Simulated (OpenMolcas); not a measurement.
**A workflow on CN (SMILES [C]#N)**

We compute a single-point energy (UHF/STO-3G), then a single-point energy (CASSCF(5,5)/STO-3G), then a single-point energy (CASPT2(5,5)/STO-3G), then a single-point energy (SC-NEVPT2(5,5)/STO-3G), then the energy (MRCI(5,5)/STO-3G) of CN. 

The calculation is run with OpenMolcas 26.06.

3 further runs of the same task are left out: 1 that didn't finish, 2 set aside as unsound or not needed.

### Step 1. The system as given

CN has 2 atoms, charge 0, and is taken as a doublet. As SMILES, `[C]#N`. The C1–N2 distance was set to 2.320 Å, away from the relaxed value.

### Step 2. The energy at UHF/STO-3G (run 1)

Input file step1.inp:

```
>>> EXPORT MOLCAS_PRINT=2

&GATEWAY
 BasLib
 $CurrDir
 Coord
 2
 angstrom
 C        1.486837      -0.481212       0.765619
 N       -0.495600       0.160400      -0.255200
 Basis
 STO-3G
 Group
 NoSym

&SEWARD

&SCF
 UHF
 Spin
 2
 Scramble
 0.25
 PrOrbitals
 1 1
```

The basis set STO-3G is read from a file made from the Basis Set Exchange's data (not shown).

Command:

```
$ export MOLCAS_MEM=1860
$ pymolcas step1.inp > step1.log
```

The log of the run (excerpt; [...] marks lines left out):

```text
--- Start Module: gateway ---
[...]
--- Stop Module: gateway /rc=_RC_ALL_IS_WELL_ ---
--- Start Module: seward ---
[...]
      Basis functions           10
--- Stop Module: seward /rc=_RC_ALL_IS_WELL_ ---
--- Start Module: scf ---
[...]
       Convergence after  32 Iterations
[...]
::    Total SCF energy                                -90.9154003565
[...]
      Total spin, S                                     1.2017338547
[...]
      Total electronic charge=   13.000000
      Total            charge=   -0.000000
[...]
      Dipole Moment (debye):
      Origin of the operator (angstrom)=    0.4193   -0.1357    0.2159
                   X=  1.2678E-01               Y= -4.1033E-02               Z=  6.5281E-02           Total=  1.4838E-01
      Quadrupole Moment (debye*angstrom):
[...]
--- Stop Module: scf /rc=_RC_ALL_IS_WELL_ ---
[...]
```

Wall time 2.4 s (1 thread of Intel Xeon Platinum 8375C at 2.90GHz (Ice Lake), shared host); peak memory 0.37 GiB.

### Step 3. A single-point energy at CASSCF(5,5)/STO-3G (run 2)

Input file step2.input:

```
>>> EXPORT MOLCAS_PRINT=2
&GATEWAY
BasLib=$CurrDir
Coord
2
angstrom
C        1.486837      -0.481212       0.765619
N       -0.495600       0.160400      -0.255200
Basis=STO-3G
Group=NoSym
&SEWARD
&RASSCF
FileOrb=$CurrDir/step1.UnaOrb
Spin=2
Nactel=5 0 0
Inactive=4
Ras2=5
OrbListing=Nothing
```

The basis set STO-3G is read from a file made from the Basis Set Exchange's data (not shown).

Command:

```
$ export MOLCAS_MEM=1860
$ pymolcas step2.input > step2.log
```

The log of the run (excerpt; [...] marks lines left out):

```text
--- Start Module: gateway ---
[...]
--- Stop Module: gateway /rc=_RC_ALL_IS_WELL_ ---
--- Start Module: seward ---
[...]
      Basis functions           10
--- Stop Module: seward /rc=_RC_ALL_IS_WELL_ ---
--- Start Module: rasscf ---
[...]
      Number of active orbitals                  5
[...]
      Spin quantum number                      0.5
[...]
      Active orbitals                            5
[...]
      Number of CSFs                            75
[...]
      Number of root(s) required                 1
[...]
      Convergence after  7 iterations
[...]
      printout of CI-coefficients larger than  0.05 for root  1
      energy=     -90.924370
      conf/sym  11111     Coeff  Weight
             1  22u00   0.52700 0.27773
             6  2udu0  -0.33176 0.11007
             9  u2d0u   0.20554 0.04225
            16  2uud0  -0.19238 0.03701
            19  u2u0d   0.11994 0.01439
            30  20u20   0.43590 0.19001
[...]
      Natural orbitals and occupation numbers for root  1
      sym 1:   1.438614   1.111772   1.000000   0.888230   0.561384
      ************************************************************************************************************************
      *                                                    Final results                                                     *
[...]
::    RASSCF root number  1 Total energy:    -90.92437027
[...]
      Total electronic charge=   13.000000
      Total            charge=   -0.000000
[...]
      Dipole Moment (debye):
      Origin of the operator (angstrom)=    0.4193   -0.1357    0.2159
                   X=  1.6291E-01               Y= -5.2695E-02               Z=  8.3830E-02           Total=  1.9064E-01
      Quadrupole Moment (debye*angstrom):
[...]
--- Stop Module: rasscf /rc=_RC_ALL_IS_WELL_ ---
[...]
```

Run time: 2 s. Hardware: 1 thread of Intel Xeon Platinum 8375C at 2.90GHz (Ice Lake), shared host; peak memory 0.37 GiB.

### Step 4. A single-point energy at CASPT2(5,5)/STO-3G (run 3)

Input file step3.input:

```
* CN CASPT2

&GATEWAY
  BasLib=$CurrDir
  Coord
  2
  angstrom
  C        1.486837      -0.481212       0.765619
  N       -0.495600       0.160400      -0.255200
  Basis=STO-3G
  Group=NoSym

&SEWARD

&RASSCF
  FileOrb=$CurrDir/step2.RasOrb
  Spin=2
  Nactel=5 0 0
  Inactive=4
  Ras2=5
  OrbListing=Nothing

&CASPT2
  Imaginary=0.1
  Frozen=2
```

The basis set STO-3G is read from a file made from the Basis Set Exchange's data (not shown).

Command:

```
$ export MOLCAS_MEM=1860
$ pymolcas step3.input > step3.log
```

The log of the run:

```text
--- Start Module: gateway ---

                                              &GATEWAY

                       available to each process: 1.9 GB of memory, 1 thread

 Basis Set     1 Label: C.STO-3G
 Basis set is read from library:.
 basistype.tbl is not found

 Basis Set     2 Label: N.STO-3G
 Basis set is read from library:.
 basistype.tbl is not found

++    Symmetry information:
      ---------------------

                    Character Table for C1

                             E
                    a        1  x, y, xy, Rz, z, xz, Ry, yz, Rx, I
--

++    Basis set information:
      ----------------------

      Basis set label: C.STO-3G.........

      Electronic valence basis set:
      ------------------
      Associated Effective Charge   6.000000 au
      Associated Actual Charge      6.000000 au
      Nuclear Model: Point charge

      Shell  nPrim  nBasis  Cartesian Spherical Contaminant
         s       6       2        X
         p       3       1        X

      Basis set label: N.STO-3G.........

      Electronic valence basis set:
      ------------------
      Associated Effective Charge   7.000000 au
      Associated Actual Charge      7.000000 au
      Nuclear Model: Point charge

      Shell  nPrim  nBasis  Cartesian Spherical Contaminant
         s       6       2        X
         p       3       1        X
--

++    Molecular structure info:
      -------------------------

                    ************************************************
                    **** Cartesian Coordinates / bohr, angstrom ****
                    ************************************************

     Center  Label                x              y              z                     x              y              z
        1      C1               2.809715      -0.909359       1.446810              1.486837      -0.481212       0.765619
        2      N2              -0.936548       0.303112      -0.482258             -0.495600       0.160400      -0.255200
--

            Nuclear Potential Energy              9.57869207 au

--- Stop Module: gateway /rc=_RC_ALL_IS_WELL_ ---

--- Start Module: seward ---

                                              &SEWARD

                       available to each process: 1.9 GB of memory, 1 thread

               SEWARD will generate:
                  Multipole Moment integrals up to order  2
                  Kinetic Energy integrals
                  Nuclear Attraction integrals (point charge)
                  One-Electron Hamiltonian integrals
                  Velocity integrals
                  Orbital angular momentum around (  0.7923  -0.2564   0.4080 )
                  Velocity quadrupole around (  0.7923  -0.2564   0.4080 )
                  Two-Electron Repulsion integrals

                   Integrals are discarded if absolute value <: 1.00E-14
                   Integral cutoff threshold is set to       <: 1.00E-16

            Nuclear Potential Energy              9.57869207 au

      Basis set specifications :
      Symmetry species         a
      Basis functions           10

--- Stop Module: seward /rc=_RC_ALL_IS_WELL_ ---

--- Start Module: rasscf ---

                                              &RASSCF

                       available to each process: 1.9 GB of memory, 1 thread

      Header of the ONEINT file:
      --------------------------

      OrdInt status: non-squared

      Cartesian coordinates in angstrom:
      -----------------------------------------------------
      No.  Label        X            Y            Z
      -----------------------------------------------------
       1   C1         1.48683700  -0.48121200   0.76561900
       2   N2        -0.49560000   0.16040000  -0.25520000
      -----------------------------------------------------
      Nuclear repulsion energy =    9.57869207

++    Wave function specifications:
      -----------------------------

      Number of closed shell electrons           8
      Number of electrons in active shells       5
      Max number of holes in RAS1 space          0
      Max nr of electrons in RAS3 space          0
      Number of inactive orbitals                4
      Number of active orbitals                  5
      Number of secondary orbitals               1
      Spin quantum number                      0.5
      State symmetry                             1
--

++    Orbital specifications:
      -----------------------

      Symmetry species                           1
                                                 a
      Frozen orbitals                            0
      Inactive orbitals                          4
      Active orbitals                            5
      RAS1 orbitals                              0
      RAS2 orbitals                              5
      RAS3 orbitals                              0
      Secondary orbitals                         1
      Deleted orbitals                           0
      Number of basis functions                 10
--

++    CI expansion specifications:
      ----------------------------

      Number of CSFs                            75
      Number of determinants                   100
      Number of root(s) required                 1
      Root chosen for geometry opt.              1
      CI root used                               1

      highest root included in the CI            1
      max. size of the explicit Hamiltonian     75
--

++    Optimization specifications:
      ----------------------------

      RASSCF algorithm: Conventional
      Maximum number of macro iterations       200
      Maximum number of SX iterations          100
      Threshold for RASSCF energy            1.000E-08
      Threshold for max MO rotation          1.000E-01
      Threshold for max BLB element          1.000E-04
      Level shift parameter                  5.000E-01
      Make Quasi-Newton update
--

      The MO-coefficients are taken from the file:
      step2.RasOrb
      Title: RASSCF average (pseudo-natural) orbitals

      Total molecular charge    0.00

      ************************************************************************************************************************
      *                                            Wave function control section                                             *
      ************************************************************************************************************************

                                         RASSCF iterations: Energy and convergence statistics
                                         ----------------------------------------------------

          iter iter root      energy       change     param      element    value   shift minimum  type update hh:mm:ss
 Nr of preliminary CI iterations:   1
        1   1    3    1   -90.92437027    0.00E+00   7.32E-06    3   5 1 -5.20E-06   0.24   0.00    SX    NO    0:00:00
        2   1    3    1   -90.92437027   -1.00E-10   5.55E-06    5  10 1 -2.83E-06   0.24   0.00    SX    NO    0:00:00
        3   1    3    1   -90.92437027   -5.29E-11   5.43E-06    5  10 1 -2.77E-06   0.24   0.00    SX    NO    0:00:00
        4   1    3    1   -90.92437027   -4.51E-11   5.31E-06    5  10 1 -2.71E-06   0.24   0.00    SX    NO    0:00:00
      Convergence after  4 iterations
        5   1    3    1   -90.92437027   -4.12E-11   5.31E-06    5  10 1 -2.65E-06   0.24   0.00    SX    NO    0:00:00

      ************************************************************************************************************************
                                                      Wave function printout:
                       occupation of active orbitals, and spin coupling of open shells (u,d: Spin up or down)
      ************************************************************************************************************************

      Note: transformation to natural orbitals
      has been made, which may change the order of the CSFs.

      printout of CI-coefficients larger than  0.05 for root  1
      energy=     -90.924370
      conf/sym  11111     Coeff  Weight
             1  22u00   0.52700 0.27773
             6  2udu0  -0.33176 0.11007
             9  u2d0u   0.20554 0.04225
            16  2uud0  -0.19238 0.03701
            19  u2u0d   0.11994 0.01439
            30  20u20   0.43590 0.19001
            35  ududu  -0.14263 0.02034
            36  uduud  -0.26182 0.06855
            41  02u02   0.26852 0.07210
            43  uuddu  -0.06714 0.00451
            60  u0d2u   0.18067 0.03264
            63  0udu2  -0.17893 0.03202
            66  uuudd  -0.11564 0.01337
            69  u0u2d   0.10287 0.01058
            72  0uud2  -0.10305 0.01062
            75  00u22   0.24792 0.06146

      Natural orbitals and occupation numbers for root  1
      sym 1:   1.438614   1.111772   1.000000   0.888230   0.561384

      ************************************************************************************************************************
      *                                                    Final results                                                     *
      ************************************************************************************************************************

++    Final optimization conditions:
      ------------------------------

      Average CI energy                             -90.92437027
      RASSCF energy for state  1                    -90.92437027
      Super-CI energy                                -0.00000000
      RASSCF energy change                           -0.00000000
      Max change in MO coefficients              -4.045E-06
      Max non-diagonal density matrix element     5.308E-06
      Maximum BLB matrix element                 -2.652E-06
      (orbital pair   5,  10 in symmetry   1)
      Norm of electronic gradient            3.273E-06
--

      Final state energy(ies):
      ------------------------

::    RASSCF root number  1 Total energy:    -90.92437027
      Von Neumann Entropy (Root   1) =  2.34736

      Mulliken population analysis for root number:  1
      -----------------------------------------------

++    Molecular charges:
      ------------------

      Mulliken charges per centre
      ---------------------------

                C1      N2
      Total    5.9800  7.0200

      N-E      0.0200 -0.0200

      Total electronic charge=   13.000000

      Total            charge=   -0.000000
--

      Expectation values of various properties for root number:  1
      -----------------------------------------------------------

++    Molecular properties:
      ---------------------

      Charge (e):
                      =   -0.0000
      Dipole Moment (debye):
      Origin of the operator (angstrom)=    0.4193   -0.1357    0.2159
                   X=  1.6287E-01               Y= -5.2684E-02               Z=  8.3814E-02           Total=  1.9060E-01
      Quadrupole Moment (debye*angstrom):
      Origin of the operator (angstrom)=    0.4193   -0.1357    0.2159
                  XX= -9.9676E+00              XY=  4.5617E-01              XZ= -8.2696E-01              YY= -9.6306E+00
                  YZ= -3.1319E-01              ZZ= -9.1328E+00
      In traceless form (debye*angstrom)
                  XX= -5.8584E-01              XY=  6.8425E-01              XZ= -1.2404E+00              YY= -8.0451E-02
                  YZ= -4.6978E-01              ZZ=  6.6629E-01
--

      Mulliken spin population analysis for root number:  1
      ---------------------------------------------------

++    Molecular charges:
      ------------------

      Mulliken spin population per centre
      ---------------------------

                C1      N2
      Total   -0.6261  1.6261

      Total electronic spin=    1.000000
--

      Average orbitals are written to the RASORB file
      Natural orbitals for root   1 are written to the RASORB.1 file
      Spin density orbitals for root   1 are written to the SPDORB.1 file

--- Stop Module: rasscf /rc=_RC_ALL_IS_WELL_ ---

--- Start Module: caspt2 ---

                                              &CASPT2

                       available to each process: 1.9 GB of memory, 1 thread

 ###############################################################################
 ###    WARNING: User changed nr of frozen orbitals.                         ###
 ###############################################################################

++    Wave function specifications:
      -----------------------------

      Number of closed shell electrons           4
      Number of electrons in active shells       5
      Max number of holes in RAS1 space          0
      Max number of electrons in RAS3 space      0
      Number of inactive orbitals                2
      Number of active orbitals                  5
      Number of secondary orbitals               1
      Spin quantum number                      0.5
      State symmetry                             1
      Number of CSFs                            75
      Number of CASSCF root(s) available         1
      CASPT2 state passed to geometry opt.       1
      A file JOBMIX will be created
      This is a CASSCF or RASSCF reference function
--

++    Orbital specifications:
      -----------------------

      Symmetry species                           1
                                                 a
      Frozen orbitals                            2
      Inactive orbitals                          2
      Active orbitals                            5
      Secondary orbitals                         1
      Deleted orbitals                           0
      Number of basis functions                 10
--

++    CASPT2 specifications:
      ----------------------

      Type of calculation                        SS-CASPT2
      Fock operator                              state-specific
      IPEA shift                                 0.25
      Real shift                                 0.00
      Imaginary shift                            0.10
      The input orbitals will be transformed to quasi-canonical
--

--------------------------------------------------------------------------------
 Estimated memory requirements:
  POLY3 :                   254030
  RHS:                      258503
  SIGMA :                   251000
  PRPCTL:                        0
 Available workspace:    232488736

++ CASPT2 computation for group   1

********************************************************************************
 Multi-State initialization phase begins for group   1
--------------------------------------------------------------------------------
********************************************************************************
 Compute H0 matrices for state    1
--------------------------------------------------------------------------------
--------------------------------------------------------------------------------
 H0 matrices have been computed.

********************************************************************************
  CASPT2 EQUATION SOLUTION
--------------------------------------------------------------------------------
 Invalid disk address                    -8
 I/O error in DaFile_checkarg
 Unit =                    45

--- Stop Module: caspt2 /rc=-6 ---

.########################.
.# Non-zero return code #.
.########################.

    Timing: Wall=1.85 User=1.48 System=0.35
```

Run time: 2.1 s. Hardware: 1 thread of Intel Xeon Platinum 8375C at 2.90GHz (Ice Lake), shared host; peak memory 0.37 GiB.

The program stopped with an error.

(Continued in part 2 of 2.)
